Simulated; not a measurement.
Input for the program: R-PBE/def2-TZVPPD on C2H6 (SMILES CC) with ghost functions, monomers drawn apart or pushed together. Files ending in .json are basis or fitting sets from the Basis Set Exchange.

Input:
```yaml
crystal:
  periodic: [false, false, false]
  atoms:
    - {symbol: C, position_ang: [1.21727693, 0.15773060, 6.29205564]}
    - {symbol: C, position_ang: [-0.13282826, -0.54005220, 6.42717455]}
    - {symbol: H, position_ang: [1.53955770, 0.20239810, 5.25032486]}
    - {symbol: H, position_ang: [1.99214963, -0.35915741, 6.86192179]}
    - {symbol: H, position_ang: [1.16758427, 1.18518199, 6.65717332]}
    - {symbol: H, position_ang: [-0.89776810, -0.03014811, 5.83925393]}
    - {symbol: H, position_ang: [-0.46810196, -0.55875813, 7.46601586]}
    - {symbol: H, position_ang: [-0.08281483, -1.57537692, 6.08238496]}
basis:
  gaussian:
    orbitals: def2-TZVPPD.json
    ghost_atoms:
      - {symbol: C, position_ang: [-0.67173637, -0.91113849, 0.84014473]}
      - {symbol: Cl, position_ang: [-0.84297385, 0.87418651, 0.79900366]}
      - {symbol: H, position_ang: [-0.58797957, -1.26875247, -0.18153443]}
      - {symbol: H, position_ang: [0.22178746, -1.15511480, 1.40631480]}
      - {symbol: H, position_ang: [-1.55089701, -1.32722810, 1.32200514]}
hamiltonian:
  xc: {name: PBE}
scf: {lower_state_search: off}
```

### Question
Predict the final total energy.

### Answer
-79.7328 hartree.
